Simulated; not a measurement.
**Surface energy of the (100) face of diamond-structure Ge at several levels of theory**

No measured value is used here.

```json
[
 {"level (code)": "LDA", "value (J/m²)": "1.73"},
 {"level (code)": "PBE", "value (J/m²)": "?"},
 {"level (code)": "PBEsol", "value (J/m²)": "1.61"}
]
```

Task: Fill in the missing entries.

Result: 
- PBE, value (J/m²): 1.41

Computed faces are unreconstructed. Each level is taken at its own relaxed cell. The program's density-functional and Hartree–Fock values are scalar-relativistic unless marked +SOC, with PAW data made under PBE.
